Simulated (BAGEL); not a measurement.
**C3H2ClF (SMILES FC1(Cl)C=C1): B3LYP/def2-SVP (density fitting with qzvpp-jkfit)**

What is the energy change on altering one bond length of C3H2ClF at B3LYP/def2-SVP (density fitting with qzvpp-jkfit)? 

Program for the calculation: BAGEL 1.2.2.

5 further runs of the same task are left out: 3 that didn't finish, 2 set aside as unsound or not needed. Runs told in other sessions of the task aren't counted.

**1. The system as given**

C3H2ClF: 7 atoms, total charge 0, spin state singlet. As SMILES, `FC1(Cl)C=C1`. The coordinates come from a GFN2-xTB relaxation.

Bond lengths: F1–C2 1.367 Å, C2–Cl3 1.768 Å, C2–C4 1.471 Å, C2–C5 1.471 Å, C4–C5 1.314 Å, C4–H6 1.062 Å, C5–H7 1.063 Å. Some angles: F1–C2–Cl3 108.8°, F1–C2–C4 120.1°, F1–C2–C5 120.1°, Cl3–C2–C4 122.6°, Cl3–C2–C5 122.6°, C4–C2–C5 53.0°, C2–C4–C5 63.5°, C2–C5–C4 63.5°, C2–C4–H6 146.0°, C5–C4–H6 150.5°.

**2. The energy at B3LYP/def2-SVP (density fitting with qzvpp-jkfit)**

Input file calc.json:

```json
{ "bagel": [

{
  "title": "molecule",
  "basis": "svp",
  "df_basis": "qzvpp-jkfit",
  "angstrom": true,
  "geometry": [
    { "atom": "F", "xyz": [      -0.397780,      -1.782630,       0.122830 ] },
    { "atom": "C", "xyz": [       0.191400,      -0.556210,       0.254870 ] },
    { "atom": "Cl", "xyz": [       1.625950,      -0.719060,       1.274930 ] },
    { "atom": "C", "xyz": [      -0.629560,       0.664080,       0.230480 ] },
    { "atom": "C", "xyz": [       0.101430,       0.427680,      -0.835110 ] },
    { "atom": "H", "xyz": [      -1.326680,       1.267200,       0.758710 ] },
    { "atom": "H", "xyz": [       0.435240,       0.698940,      -1.806710 ] }
  ]
},

{ "title": "ks", "xc_func": "b3lyp" },

{ "title": "print", "file": "orbitals.molden", "orbitals": true }

]}
```

The run is started by

```
$ BAGEL_NUM_THREADS=1 BAGEL calc.json > calc.out
```

The log of the run:

```text
* using 1 threads per process

  ===============================================================
  ===============================================================

  *** Geometry ***

  { "atom" : "F", "xyz" : [     -0.751695,     -3.368682,      0.232115 ] },
  { "atom" : "C", "xyz" : [      0.361694,     -1.051085,      0.481634 ] },
  { "atom" : "Cl", "xyz" : [      3.072600,     -1.358826,      2.409269 ] },
  { "atom" : "C", "xyz" : [     -1.189696,      1.254929,      0.435544 ] },
  { "atom" : "C", "xyz" : [      0.191675,      0.808198,     -1.578129 ] },
  { "atom" : "H", "xyz" : [     -2.507062,      2.394661,      1.433754 ] },
  { "atom" : "H", "xyz" : [      0.822484,      1.320805,     -3.414187 ] },

  Number of auxiliary basis functions:      466

  Since a DF basis is specified, we compute 2- and 3-index integrals:
    o Being stored without compression. Storage requirement is 0.026 GB

  Number of basis functions:       84
  Number of electrons      :       46

    * METHOD: MOLECULE                             0.21

  *** Kohn-Sham DFT ***

    * Removing 13224 points whose weight is below 1.00e-10
    * Grid points: 91118

  === Nuclear Repulsion ===
   204.1053523775

       - DIIS with orbital gradients will be used.

  === KS iteration (b3lyp / svp) ===
      0       -638.48291764          0.12887501           0.32
      1       -591.62892664          0.18473218           0.30
      2       -625.61688180          0.15752959           0.30
      3       -670.75451506          0.09820726           0.30
      4       -674.24472926          0.03964693           0.30
      5       -674.68785251          0.02913172           0.30
      6       -675.12738192          0.00760096           0.31
      7       -675.15582185          0.00517984           0.31
      8       -675.16729644          0.00170555           0.31
      9       -675.16896674          0.00019672           0.31
     10       -675.16898542          0.00006290           0.31
     11       -675.16898688          0.00002086           0.30
     12       -675.16898696          0.00001622           0.31
     13       -675.16898708          0.00000482           0.31
     14       -675.16898708          0.00000232           0.31
     15       -675.16898709          0.00000103           0.31
     16       -675.16898709          0.00000027           0.31
     17       -675.16898709          0.00000009           0.31
     18       -675.16898709          0.00000008           0.31
     19       -675.16898709          0.00000003           0.31
     20       -675.16898709          0.00000002           0.31
     21       -675.16898709          0.00000001           0.31
    * SCF iteration converged.

    * Permanent dipole moment:
           (    0.329513,    -0.898613,     0.425479) a.u.

    * METHOD: KS                                   7.23

    * METHOD: PRINT                                0.02

  ===============================================================
```

It took 7.8 s on 1 thread of Arm Neoverse V1, shared host; peak memory 0.38 GiB.

**3. The distorted shape at the same level**

Input file calc.json:

```json
{ "bagel" : [

{
  "title" : "molecule",
  "basis" : "svp",
  "df_basis" : "qzvpp-jkfit",
  "angstrom" : true,
  "geometry" : [
    { "atom" : "F", "xyz" : [      -0.798347,      -2.108138,       1.288736 ] },
    { "atom" : "C", "xyz" : [      -0.209167,      -0.881718,       1.420776 ] },
    { "atom" : "Cl", "xyz" : [       1.225383,      -1.044568,       2.440836 ] },
    { "atom" : "C", "xyz" : [      -1.030127,       0.338572,       1.396386 ] },
    { "atom" : "C", "xyz" : [      -0.299137,       0.102172,       0.330796 ] },
    { "atom" : "H", "xyz" : [      -1.727247,       0.941692,       1.924616 ] },
    { "atom" : "H", "xyz" : [       0.435240,       0.698940,      -1.806710 ] }
  ]
},

{
  "title" : "ks",
  "xc_func" : "b3lyp"
},

{
  "title" : "print",
  "file" : "orbitals.molden",
  "orbitals" : true
}

]}
```

The run is started by

```
$ BAGEL_NUM_THREADS=1 BAGEL calc.json > calc.out
```

The log of the run:

```text
* using 1 threads per process

  ===============================================================
  ===============================================================

  *** Geometry ***

  { "atom" : "F", "xyz" : [     -1.508657,     -3.983803,      2.435358 ] },
  { "atom" : "C", "xyz" : [     -0.395268,     -1.666206,      2.684878 ] },
  { "atom" : "Cl", "xyz" : [      2.315638,     -1.973947,      4.612512 ] },
  { "atom" : "C", "xyz" : [     -1.946658,      0.639808,      2.638787 ] },
  { "atom" : "C", "xyz" : [     -0.565287,      0.193077,      0.625114 ] },
  { "atom" : "H", "xyz" : [     -3.264024,      1.779540,      3.636997 ] },
  { "atom" : "H", "xyz" : [      0.822484,      1.320805,     -3.414187 ] },

  Number of auxiliary basis functions:      466

  Since a DF basis is specified, we compute 2- and 3-index integrals:
    o Being stored without compression. Storage requirement is 0.026 GB

  Number of basis functions:       84
  Number of electrons      :       46

    * METHOD: MOLECULE                             0.21

  *** Kohn-Sham DFT ***

    * Removing 12268 points whose weight is below 1.00e-10
    * Grid points: 92074

  === Nuclear Repulsion ===
   200.5643336578

       - DIIS with orbital gradients will be used.

  === KS iteration (b3lyp / svp) ===
      0       -639.17834527          0.12892809           0.31
      1       -593.38284563          0.17962394           0.30
      2       -626.75044815          0.15664684           0.30
      3       -669.87003262          0.09647487           0.30
      4       -673.46179755          0.04903476           0.31
      5       -671.39518165          0.06604737           0.30
      6       -674.77922045          0.01698754           0.31
      7       -674.74409542          0.01537515           0.31
      8       -674.96630358          0.00566871           0.31
      9       -674.99063178          0.00169738           0.31
     10       -674.99247364          0.00123987           0.31
     11       -674.99343560          0.00037071           0.31
     12       -674.99347835          0.00019577           0.31
     13       -674.99348219          0.00016055           0.31
     14       -674.99350094          0.00004918           0.31
     15       -674.99350189          0.00001654           0.31
     16       -674.99350203          0.00001110           0.31
     17       -674.99350213          0.00000319           0.31
     18       -674.99350213          0.00000174           0.31
     19       -674.99350213          0.00000190           0.31
     20       -674.99350214          0.00000044           0.31
     21       -674.99350214          0.00000025           0.31
     22       -674.99350214          0.00000017           0.31
     23       -674.99350214          0.00000011           0.32
     24       -674.99350214          0.00000004           0.31
     25       -674.99350214          0.00000002           0.31
     26       -674.99350214          0.00000002           0.31
     27       -674.99350214          0.00000000           0.31
    * SCF iteration converged.

    * Permanent dipole moment:
           (    0.372003,    -0.666254,    -0.126494) a.u.

    * METHOD: KS                                   9.11

    * METHOD: PRINT                                0.02

  ===============================================================
```

Wall time 9.6 s (1 thread of Arm Neoverse V1, shared host); peak memory 0.38 GiB.

**4. Results**

At B3LYP/def2-SVP (density fitting with qzvpp-jkfit):

```
                                                         quantity          value
                                        first shape: total energy  -675.16899 Eh
                                       first shape: dipole moment         2.66 D
                                         first shape: HOMO energy       -7.63 eV
                                         first shape: LUMO energy       -0.86 eV
                                       first shape: HOMO–LUMO gap        6.76 eV
                                    distorted shape: total energy  -674.99350 Eh
                                   distorted shape: dipole moment         1.97 D
                                     distorted shape: HOMO energy       -7.53 eV
                                     distorted shape: LUMO energy       -4.42 eV
                                   distorted shape: HOMO–LUMO gap        3.11 eV
energy change with the C5–H7 bond stretched from 1.063 to 2.338 Å       4.775 eV
```

What this shows: One bond (distorted shape) is far stretched, which a spin-restricted single reference describes badly; a broken-symmetry solution may lie lower. With the C5–H7 bond stretched from 1.063 to 2.338 Å the energy rises by 4.78 eV (461 kJ/mol). The first shape isn't relaxed at this level, so the change isn't measured from a minimum. A restricted reference can't describe the breaking bond well at this length.
